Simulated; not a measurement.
Basis-set extrapolation for C4H7F, SMILES `FCC1CC1` (PBE0-D4/def2-TZVP geometry, frozen core, the Gaussian-basis code of the program). Multiplicity 1, RHF reference.

```json
{"": "HF", "def2-TZVPP": "-255.051131", "def2-QZVPP": "-255.062637"}
{"": "MP2 correlation", "def2-TZVPP": "-0.925846", "def2-QZVPP": "-0.992474"}
{"": "CCSD(T) correlation", "def2-TZVPP": "-0.998923", "def2-QZVPP": "not run"}
```

Energies in hartree. Use E(X) = E(∞) + A·exp(−7.88·√X) for Hartree–Fock and E(X) = E(∞) + B·X^(−2.97) for correlation, with X = 3 and 4, and add CCSD(T) minus MP2 of the smaller set to the MP2 limit.

What is the CCSD(T) energy at the basis-set limit?

HF limit: -255.062637 + (-0.011506) × 0.13774 = -255.06422. MP2 limit: -0.992474 + (-0.066628) × 0.74074 = -1.04183. Higher-order term: -0.998923 − (-0.925846) = -0.07308. Total: -256.17913 hartree, 338.9 kJ/mol below CCSD(T)/def2-TZVPP.

Wall times of runs on this molecule (12 atoms): PBE0-D4/def2-TZVPP single point, 2.6 s; CCSD(T)/def2-TZVPP single point, 2.9 min. They ran on 4 threads of Arm Neoverse V1. The hosts were shared, so the times are rough. The program was a development build.
